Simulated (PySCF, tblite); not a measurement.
# N2H5+: deprotonation

Aim: compute the deprotonation of N2H5+ (`N[NH3+]`).

Programs: tblite 0.8.0 and PySCF 2.14.0, with routines of our own; each step states its level. All values are computed. Atoms count from 0.

## 1. The starting structure

7 atoms, charge 1, multiplicity 1; geometry from: start built from the parent or by distance geometry.

## 2. Relaxing the molecule with GFN2-xTB

What the job is given:

```
{"job": {"kind": "relax", "xc": "GFN2-xTB", "basis": "xTB"}, "charge": 1, "multiplicity": 1}
N      0.781200    -0.123200     0.011900
N     -0.580800     0.135600    -0.028200
H      1.438700     0.641000    -0.007300
H      1.096200    -1.061800    -0.021600
H     -0.968300    -0.222900     0.922300
H     -0.769800     1.129500    -0.172200
H     -0.990500    -0.488400    -0.759100
```

Command:

```sh
$ OMP_NUM_THREADS=1 python redox_run.py task.json out
```

This one command runs all jobs of the session in turn.

The log of the run:

```text
step      E/eV     max force
  0    -214.14709    2.297
  1    -214.22184    0.918
  2    -214.24586    0.605
  3    -214.27074    0.379
  4    -214.28247    0.287
  5    -214.28472    0.207
  6    -214.28682    0.191
  7    -214.28849    0.214
  8    -214.28952    0.111
  9    -214.28983    0.058
 10    -214.29004    0.066
 11    -214.29042    0.131
 12    -214.29110    0.199
 13    -214.29241    0.286
 14    -214.29454    0.470
 15    -214.29881    0.440
 16    -214.20349    1.588
 17    -214.32299    2.268
 18    -214.34849    0.999
 19    -214.36880    0.840
 20    -214.37989    0.777
 21    -214.39477    0.709
 22    -214.41147    0.279
 23    -214.41403    0.154
 24    -214.41556    0.200
 25    -214.41662    0.242
 26    -214.41832    0.257
 27    -214.42018    0.231
 28    -214.42270    0.173
 29    -214.42607    0.200
 30    -214.43138    0.237
 31    -214.43979    0.270
 32    -214.44839    0.300
 33    -214.45523    0.319
 34    -214.46101    0.261
 35    -214.46508    0.443
 36    -214.46905    0.289
 37    -214.47143    0.132
 38    -214.47233    0.081
 39    -214.47297    0.069
 40    -214.47334    0.063
 41    -214.47364    0.041
 42    -214.47372    0.017
 43    -214.47374    0.010
 44    -214.47375    0.008
```

Along the way: (not every step is listed)

```
step  energy from step 0 (eV)  largest force (eV/Å)
   0                   0.0000                2.2969
   1                  -0.0747                0.9176
   2                  -0.0988                0.6050
   3                  -0.1236                0.3786
   4                  -0.1354                0.2872
   5                  -0.1376                0.2074
   6                  -0.1397                0.1909
   7                  -0.1414                0.2135
   8                  -0.1424                0.1113
  11                  -0.1433                0.1311
  14                  -0.1475                0.4697
  17                  -0.1759                2.2685
  20                  -0.2328                0.7768
  23                  -0.2669                0.1539
  26                  -0.2712                0.2574
  29                  -0.2790                0.1996
  32                  -0.3013                0.2998
  35                  -0.3180                0.4426
  38                  -0.3252                0.0810
  39                  -0.3259                0.0693
  40                  -0.3263                0.0626
  41                  -0.3265                0.0409
  42                  -0.3266                0.0173
  43                  -0.3267                0.0104
  44                  -0.3267                0.0076
```

Close pairs (by a distance rule), those that changed most:

```
 bond  before (Å)  after (Å)  change (Å)
N1–H4       1.087      1.036      -0.051
N0–N1       1.387      1.428      +0.041
N0–H3       0.991      1.016      +0.025
N1–H5       1.022      1.036      +0.015
N0–H2       1.008      1.016      +0.008
N1–H6       1.045      1.043      -0.002
```

The next job starts from the end point, and lists it.

## 3. Vibrational analysis with GFN2-xTB

What the job is given:

```
{"job": {"kind": "ir", "xc": "GFN2-xTB", "basis": "xTB"}, "charge": 1, "multiplicity": 1}
N      0.840811    -0.035391     0.219584
N     -0.563493     0.104654     0.003075
H      1.388876     0.471666    -0.469264
H      1.132419    -1.008302     0.243123
H     -1.056956    -0.371424     0.780174
H     -0.799896     1.111631     0.068480
H     -0.935094    -0.263025    -0.899327
```

The log of the run:

```text
mode    cm-1     km/mol
  1     336.0     52.55
  2     883.9    281.60
  3     942.0     49.62
  4    1044.0      8.49
  5    1080.4      0.58
  6    1256.7     23.21
  7    1393.0    170.28
  8    1410.4     71.99
  9    1418.1     99.50
 10    1503.2     37.35
 11    2993.7     40.90
 12    3121.6    124.76
 13    3144.2     53.33
 14    3373.2     22.16
 15    3406.8     37.87
ZPE 163.334  H(298)-E 174.768  G(298)-E 103.063 kJ/mol  S 240.50 J/(mol K)
```

Which atoms move in the most intense modes:

```
cm⁻¹  km/mol                               atoms
 336    52.5  H2 30 %, H3 30 %, H4 13 %, H5 13 %
 884   281.6           H3 33 %, H2 32 %, N0 21 %
 942    49.6  H4 28 %, H5 28 %, H3 18 %, H2 18 %
1393   170.3           H4 37 %, H5 36 %, H6 14 %
1410    72.0           H6 50 %, H4 25 %, H5 20 %
1418    99.5           H5 36 %, H4 30 %, H6 28 %
3122   124.8                    H5 47 %, H4 45 %
3144    53.3                    H4 48 %, H5 46 %
```

## 4. Optimising the geometry at PBE0-D3(BJ)/ma-def2-SVP

The job, as its differences from that of step 3:

```diff
@@ -1,2 +1,2 @@
-{"job": {"kind": "ir", "xc": "GFN2-xTB", "basis": "xTB"}, "charge": 1, "multiplicity": 1}
+{"job": {"xc": "PBE0", "basis": "ma-def2-SVP", "d3": "d3bj", "grid": 1, "kind": "geom"}, "charge": 1, "multiplicity": 1}
 N      0.840811    -0.035391     0.219584
```

The log of the run:

```text
step   0  E = -112.00561222  max force = 0.012209
step   1  E = -112.00629206  max force = 0.001948
step   2  E = -112.00636000  max force = 0.000997
step   3  E = -112.00636255  max force = 0.000218
optimisation converged
```

Wall time 3.4 s (1 thread of Arm Neoverse V1, shared host).

Along the way:

```
step  energy from step 0 (eV)  largest force component (eV/Å)
   0                   0.0000                          0.6278
   1                  -0.0185                          0.1002
   2                  -0.0203                          0.0513
   3                  -0.0204                          0.0112
```

Close pairs (by a distance rule), those that changed most:

```
 bond  before (Å)  after (Å)  change (Å)
N0–N1       1.428      1.415      -0.013
N1–H6       1.043      1.036      -0.007
N1–H5       1.036      1.031      -0.005
N1–H4       1.036      1.031      -0.005
N0–H2       1.016      1.020      +0.004
N0–H3       1.016      1.020      +0.004
```

The end geometry stands in the next job.

```
                         at the end point                  value
  point group (found at 0.08 Å tolerance)                     Cs
rotational constants (GHz, main isotopes)  111.2, 23.341, 22.314
```

## 5. Harmonic vibrations (N2H5+): PBE0-D3(BJ)/ma-def2-SVP

What the job is given:

```
{"job": {"xc": "PBE0", "basis": "ma-def2-SVP", "d3": "d3bj", "grid": 2, "kind": "hessian"}, "charge": 1, "multiplicity": 1}
N      0.846432    -0.028585     0.235177
N     -0.543466     0.103202     0.007186
H      1.366653     0.476669    -0.482456
H      1.107481    -1.014885     0.234995
H     -1.056579    -0.362535     0.770839
H     -0.802994     1.099238     0.069711
H     -0.910861    -0.263296    -0.889608
```

The log of the run:

```text
coarse grid: 5224 points
cycle   1  E = -111.9768860721  dE =  4.135e-01  |g| = 3.203e-01  |ddm| = 2.278e+00
cycle   2  E = -111.9774826150  dE = -5.965e-04  |g| = 3.549e-01  |ddm| = 6.239e-01
cycle   3  E = -112.0025200371  dE = -2.504e-02  |g| = 4.370e-02  |ddm| = 2.712e-01
cycle   4  E = -112.0028653717  dE = -3.453e-04  |g| = 8.890e-03  |ddm| = 3.944e-02
cycle   5  E = -112.0028780056  dE = -1.263e-05  |g| = 4.005e-03  |ddm| = 8.511e-03
cycle   6  E = -112.0028814734  dE = -3.468e-06  |g| = 3.382e-04  |ddm| = 3.427e-03
final grid: 48848 points
cycle   7  E = -112.0063535349  dE = -1.205e-05  |g| = 6.314e-03  |ddm| = 1.211e-02
cycle   8  E = -112.0063504975  dE =  3.037e-06  |g| = 7.435e-03  |ddm| = 9.659e-03
cycle   9  E = -112.0063622148  dE = -1.172e-05  |g| = 1.982e-04  |ddm| = 5.070e-03
cycle  10  E = -112.0063622222  dE = -7.354e-09  |g| = 3.408e-05  |ddm| = 1.886e-04
cycle  11  E = -112.0063622223  dE = -1.282e-10  |g| = 2.870e-05  |ddm| = 5.148e-05
cycle  12  E = -112.0063622225  dE = -1.676e-10  |g| = 1.311e-06  |ddm| = 1.937e-05
cycle  13  E = -112.0063622225  dE = -4.832e-13  |g| = 3.129e-07  |ddm| = 1.932e-06
converged SCF energy = -112.0063622225

mode    cm-1
  1     341.7
  2     849.4
  3    1065.9
  4    1110.6
  5    1197.1
  6    1422.5
  7    1570.2
  8    1624.1
  9    1637.6
 10    1676.0
 11    3349.6
 12    3453.7
 13    3484.3
 14    3539.3
 15    3650.3
ZPE 179.274  H(298)-E 190.565  G(298)-E 119.090 kJ/mol  S 239.73 J/(mol K)
```

Run time: 18 s. Hardware: 1 thread of Arm Neoverse V1, shared host; peak memory 0.79 GiB.

Zero-point energy 179.27 kJ/mol (xTB gave 163.33).

## 6. Single point (N2H5+): PBE0-D3(BJ)/ma-def2-TZVP

Geometry: PBE0-D3(BJ)/ma-def2-SVP.

The job, as its differences from that of step 5:

```diff
@@ -1,2 +1,2 @@
-{"job": {"xc": "PBE0", "basis": "ma-def2-SVP", "d3": "d3bj", "grid": 2, "kind": "hessian"}, "charge": 1, "multiplicity": 1}
+{"job": {"kind": "sp", "xc": "PBE0", "basis": "ma-def2-TZVP", "d3": "d3bj", "grid": 2}, "charge": 1, "multiplicity": 1}
 N      0.846432    -0.028585     0.235177
```

The log of the run:

```text
coarse grid: 5224 points
cycle   1  E = -112.1155738370  dE =  4.129e-01  |g| = 3.231e-01  |ddm| = 1.576e+00
cycle   2  E = -112.1154722727  dE =  1.016e-04  |g| = 3.651e-01  |ddm| = 5.246e-01
cycle   3  E = -112.1407316526  dE = -2.526e-02  |g| = 4.898e-02  |ddm| = 2.032e-01
cycle   4  E = -112.1411249391  dE = -3.933e-04  |g| = 8.425e-03  |ddm| = 2.951e-02
cycle   5  E = -112.1411358113  dE = -1.087e-05  |g| = 3.528e-03  |ddm| = 6.058e-03
cycle   6  E = -112.1411382743  dE = -2.463e-06  |g| = 5.844e-04  |ddm| = 2.345e-03
final grid: 48848 points
cycle   7  E = -112.1311264252  dE = -3.016e-05  |g| = 6.585e-03  |ddm| = 1.615e-02
cycle   8  E = -112.1311233552  dE =  3.070e-06  |g| = 7.671e-03  |ddm| = 6.972e-03
cycle   9  E = -112.1311348833  dE = -1.153e-05  |g| = 2.981e-04  |ddm| = 3.840e-03
cycle  10  E = -112.1311348993  dE = -1.603e-08  |g| = 5.899e-05  |ddm| = 2.093e-04
cycle  11  E = -112.1311348998  dE = -4.558e-10  |g| = 4.323e-05  |ddm| = 6.244e-05
converged SCF energy = -112.1311348998
```

It took 2.1 s on 1 thread of Arm Neoverse V1, shared host.

The fields below are evaluated on a grid from the run's orbitals.

Frontier orbitals at PBE0/ma-def2-TZVP, with the share of their density that lies nearest to each atom:

```
orbital  energy (eV)                                  lies on
   HOMO       -14.37           N0 72 %; H2, H3 about 8 % each
   LUMO        -5.73  H6 30 %; H4, H5 about 23 % each; N1 8 %
```

ELF in a plane through or near 3 of the atoms.

Ten even steps from ' ' (0.00) to '@' (1.00):
```
                                                        
                                                        
                                                        
                                                        
              ..::::..          ::====..                
            ..==**##++..      ..**%%%%##--              
          ..==##@@@@%%==      ++@@@@@@@@##::            
          ..==%%@@@@%%**::..::**@@@@@@@@%%--            
            ::++%%@@%%**++==++##@@@@@@%%++..            
            ..--**++::..++####++++%%##++::              
            ..--**++::::**####++++%%##++::              
            ::++%%%%%%**++==++##@@@@@@%%==..            
          ..==%%@@@@%%**::..::##@@@@@@@@%%--            
          ..==##@@@@%%==..    ++@@@@@@@@##--            
            ..==****++..      ::**%%%%##--              
              ..::::..          ::====::                
                                                        
                                                        
                                                        
                                                        
```
The map spans 7.7 Å across and 6.9 Å up, centred on the molecule. Atoms in the plane (x, y in Å): N0 (-0.8, 0.0), H4 (1.0, -0.8), H5 (1.0, 0.8).

On the surface of density 0.002 e/bohr³ the electrostatic potential runs from 3.39 V near N0 to 8.26 V near H4.

## 7. Optimising the geometry with GFN2-xTB

This step treats N₂H₄, `NN`.

What the job is given:

```
{"job": {"kind": "relax", "xc": "GFN2-xTB", "basis": "xTB"}, "charge": 0, "multiplicity": 1}
N      0.862700    -0.034700     0.229900
N     -0.554200     0.111900    -0.015800
H      1.384100     0.469100    -0.479300
H      1.105000    -1.000300     0.214400
H     -0.806200     1.095400     0.081000
H     -0.921900    -0.265000    -0.898400
```

The log of the run:

```text
step      E/eV     max force
  0    -212.63896    1.623
  1    -212.67139    0.470
  2    -212.68312    0.378
  3    -212.69394    0.215
  4    -212.69590    0.170
  5    -212.69887    0.175
  6    -212.70209    0.220
  7    -212.70508    0.175
  8    -212.70677    0.144
  9    -212.70832    0.137
 10    -212.70996    0.149
 11    -212.71186    0.185
 12    -212.71383    0.193
 13    -212.71600    0.185
 14    -212.71849    0.188
 15    -212.72079    0.158
 16    -212.72205    0.092
 17    -212.72234    0.026
 18    -212.72237    0.014
 19    -212.72238    0.009
```

Along the way:

```
step  energy from step 0 (eV)  largest force (eV/Å)
   0                   0.0000                1.6232
   1                  -0.0324                0.4702
   2                  -0.0442                0.3775
   3                  -0.0550                0.2149
   4                  -0.0569                0.1703
   5                  -0.0599                0.1747
   6                  -0.0631                0.2202
   7                  -0.0661                0.1752
   8                  -0.0678                0.1436
   9                  -0.0694                0.1374
  10                  -0.0710                0.1489
  11                  -0.0729                0.1847
  12                  -0.0749                0.1931
  13                  -0.0770                0.1851
  14                  -0.0795                0.1885
  15                  -0.0818                0.1577
  16                  -0.0831                0.0917
  17                  -0.0834                0.0264
  18                  -0.0834                0.0143
  19                  -0.0834                0.0088
```

Distances of close pairs at the start and the end, largest changes first:

```
 bond  before (Å)  after (Å)  change (Å)
N0–H3       0.996      1.016      +0.020
N0–N1       1.445      1.425      -0.020
N0–H2       1.014      1.022      +0.008
N1–H5       1.028      1.022      -0.006
N1–H4       1.020      1.016      -0.004
```

The final coordinates are the input of the step that follows.

## 8. Infrared spectrum with GFN2-xTB

What the job is given:

```
{"job": {"kind": "ir", "xc": "GFN2-xTB", "basis": "xTB"}, "charge": 0, "multiplicity": 1}
N      0.846953     0.014265     0.194615
N     -0.561665     0.076538    -0.014454
H      1.384678     0.369612    -0.598356
H      1.096123    -0.960514     0.335760
H     -0.862388     1.025641     0.187337
H     -0.834211    -0.149219    -0.973045
```

The log of the run:

```text
mode    cm-1     km/mol
  1     357.1     45.82
  2     911.7    104.88
  3     995.0    136.03
  4    1144.5      2.37
  5    1205.7     19.39
  6    1263.2     13.86
  7    1551.9     14.34
  8    1571.2     18.14
  9    3252.7     64.93
 10    3268.2     14.95
 11    3374.4      4.95
 12    3382.0      9.48
ZPE 133.249  H(298)-E 144.479  G(298)-E 75.437 kJ/mol  S 231.57 J/(mol K)
```

The strongest bands and the atoms that carry them (share of the mass-weighted mode):

```
cm⁻¹  km/mol                               atoms
 357    45.8  H4 26 %, H3 26 %, H2 22 %, H5 22 %
 912   104.9  N1 21 %, N0 21 %, H5 20 %, H2 19 %
 995   136.0                    H3 35 %, H4 35 %
1206    19.4  H2 25 %, H5 24 %, H3 15 %, H4 15 %
1552    14.3  H5 29 %, H2 27 %, H4 19 %, H3 17 %
1571    18.1  H3 30 %, H4 28 %, H2 20 %, H5 18 %
3253    64.9                    H2 49 %, H5 45 %
3268    14.9                    H5 47 %, H2 44 %
```

## 9. Relaxing the molecule at PBE0-D3(BJ)/ma-def2-SVP

This step treats N2H4, `NN`.

The job, as its differences from that of step 8:

```diff
@@ -1,2 +1,2 @@
-{"job": {"kind": "ir", "xc": "GFN2-xTB", "basis": "xTB"}, "charge": 0, "multiplicity": 1}
+{"job": {"xc": "PBE0", "basis": "ma-def2-SVP", "d3": "d3bj", "grid": 1, "kind": "geom"}, "charge": 0, "multiplicity": 1}
 N      0.846953     0.014265     0.194615
```

The log of the run:

```text
step   0  E = -111.66478655  max force = 0.012213
step   1  E = -111.66543541  max force = 0.006475
step   2  E = -111.66562678  max force = 0.001508
step   3  E = -111.66565343  max force = 0.000665
step   4  E = -111.66565824  max force = 0.000136
optimisation converged
```

Run time: 2.8 s. Hardware: 1 thread of Arm Neoverse V1, shared host.

The steps of the relaxation:

```
step  energy from step 0 (eV)  largest force component (eV/Å)
   0                   0.0000                          0.6280
   1                  -0.0177                          0.3330
   2                  -0.0229                          0.0775
   3                  -0.0236                          0.0342
   4                  -0.0237                          0.0070
```

Close pairs (by a distance rule), those that changed most:

```
 bond  before (Å)  after (Å)  change (Å)
N0–N1       1.425      1.399      -0.026
N0–H2       1.022      1.019      -0.003
N1–H5       1.022      1.019      -0.002
N0–H3       1.016      1.016      -0.000
N1–H4       1.016      1.016      +0.000
```

The next job starts from the end point, and lists it.

```
                         at the end point                  value
  point group (found at 0.08 Å tolerance)                     C2
rotational constants (GHz, main isotopes)  147.8, 24.949, 24.915
                        dipole moment (D)                   2.02
```

## 10. Harmonic vibrations (N2H4, NN): PBE0-D3(BJ)/ma-def2-SVP

What the job is given:

```
{"job": {"xc": "PBE0", "basis": "ma-def2-SVP", "d3": "d3bj", "grid": 2, "kind": "hessian"}, "charge": 0, "multiplicity": 1}
N      0.588540    -0.131515     0.425752
N     -0.491527     0.178667    -0.408243
H      1.490788     0.200830     0.087550
H      0.634114    -1.134676     0.578018
H     -0.885053     1.078262    -0.147690
H     -0.267106     0.184791    -1.402685
```

The log of the run:

```text
coarse grid: 4608 points
cycle   1  E = -111.6396630366  dE =  7.212e-02  |g| = 2.902e-01  |ddm| = 2.211e+00
cycle   2  E = -111.6359475145  dE =  3.716e-03  |g| = 3.281e-01  |ddm| = 1.135e+00
cycle   3  E = -111.6599464784  dE = -2.400e-02  |g| = 4.253e-02  |ddm| = 5.122e-01
cycle   4  E = -111.6603171455  dE = -3.707e-04  |g| = 3.980e-03  |ddm| = 4.514e-02
cycle   5  E = -111.6603206779  dE = -3.532e-06  |g| = 5.939e-04  |ddm| = 5.017e-03
final grid: 43472 points
cycle   6  E = -111.6656542360  dE = -7.985e-06  |g| = 6.269e-03  |ddm| = 1.382e-02
cycle   7  E = -111.6656479158  dE =  6.320e-06  |g| = 8.285e-03  |ddm| = 1.565e-02
cycle   8  E = -111.6656632176  dE = -1.530e-05  |g| = 1.853e-04  |ddm| = 8.240e-03
cycle   9  E = -111.6656632249  dE = -7.244e-09  |g| = 2.736e-05  |ddm| = 3.112e-04
cycle  10  E = -111.6656632251  dE = -2.740e-10  |g| = 6.568e-06  |ddm| = 6.146e-05
cycle  11  E = -111.6656632251  dE = -7.788e-12  |g| = 3.141e-06  |ddm| = 1.039e-05
converged SCF energy = -111.6656632251

mode    cm-1
  1     513.9
  2     755.0
  3     883.7
  4    1176.2
  5    1290.9
  6    1321.3
  7    1664.1
  8    1680.2
  9    3519.2
 10    3521.9
 11    3632.9
 12    3637.9
ZPE 141.142  H(298)-E 152.132  G(298)-E 83.641 kJ/mol  S 229.72 J/(mol K)
```

Wall time 12 s (1 thread of Arm Neoverse V1, shared host); peak memory 0.76 GiB.

Zero-point energy 141.14 kJ/mol (xTB gave 133.25).

## 11. Single point (N₂H₄, NN): PBE0-D3(BJ)/ma-def2-TZVP

Geometry: PBE0-D3(BJ)/ma-def2-SVP.

What the job is given:

```
{"job": {"kind": "sp", "xc": "PBE0", "basis": "ma-def2-TZVP", "d3": "d3bj", "grid": 2}, "charge": 0, "multiplicity": 1}
N      0.588540    -0.131515     0.425752
N     -0.491527     0.178667    -0.408243
H      1.490788     0.200830     0.087550
H      0.634114    -1.134676     0.578018
H     -0.885053     1.078262    -0.147690
H     -0.267106     0.184791    -1.402685
```

The log of the run:

```text
coarse grid: 4608 points
cycle   1  E = -111.7710883286  dE =  7.957e-02  |g| = 3.240e-01  |ddm| = 1.601e+00
cycle   2  E = -111.7623245275  dE =  8.764e-03  |g| = 3.955e-01  |ddm| = 1.519e+00
cycle   3  E = -111.7954933461  dE = -3.317e-02  |g| = 4.086e-02  |ddm| = 8.130e-01
cycle   4  E = -111.7958018707  dE = -3.085e-04  |g| = 6.611e-03  |ddm| = 4.783e-02
cycle   5  E = -111.7958112286  dE = -9.358e-06  |g| = 8.030e-04  |ddm| = 6.186e-03
final grid: 43472 points
cycle   6  E = -111.7879199253  dE = -2.022e-05  |g| = 6.854e-03  |ddm| = 2.460e-02
cycle   7  E = -111.7879128736  dE =  7.052e-06  |g| = 8.984e-03  |ddm| = 1.680e-02
cycle   8  E = -111.7879295439  dE = -1.667e-05  |g| = 3.082e-04  |ddm| = 9.382e-03
cycle   9  E = -111.7879295633  dE = -1.942e-08  |g| = 4.849e-05  |ddm| = 7.616e-04
cycle  10  E = -111.7879295640  dE = -7.267e-10  |g| = 1.070e-05  |ddm| = 8.347e-05
converged SCF energy = -111.7879295640
```

It took 0.93 s on 1 thread of Arm Neoverse V1, shared host.

[end of part 1 of 3]
